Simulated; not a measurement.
MgSiP2 (I-42d, No. 122) was calculated with PBEsol (plane waves, PAW).

Run with plane-wave cutoff 520 eV, 8×8×8 k mesh, Fermi–Dirac smearing 0.01 eV, scalar-relativistic PAW data made under PBE.

Properties against volume:

Shape and atoms are relaxed at each volume.

```json
[
 {"V (Å³/atom)": "19.881", "P (GPa)": "3.14", "direct gap at Γ (eV)": "0.950", "c (Å)": "9.759", "a (Å)": "5.709"},
 {"V (Å³/atom)": "20.295", "P (GPa)": "1.53", "direct gap at Γ (eV)": "1.060", "c (Å)": "9.935", "a (Å)": "5.717"},
 {"V (Å³/atom)": "20.710", "P (GPa)": "0.00", "direct gap at Γ (eV)": "1.148", "c (Å)": "10.074", "a (Å)": "5.735"},
 {"V (Å³/atom)": "21.124", "P (GPa)": "-1.42", "direct gap at Γ (eV)": "1.221", "c (Å)": "10.190", "a (Å)": "5.759"},
 {"V (Å³/atom)": "21.538", "P (GPa)": "-2.70", "direct gap at Γ (eV)": "1.288", "c (Å)": "10.303", "a (Å)": "5.783"}
]
```

A straight line through the gaps at Γ against ln V gives a volume deformation potential dE_g(Γ)/d ln V of 4.2 eV: the gap at Γ narrows under compression.

Note: the relaxation could not lower the start's symmetry, so the cell can be a saddle point above a distorted one.

The program is a quantum-chemistry and plane-wave code.
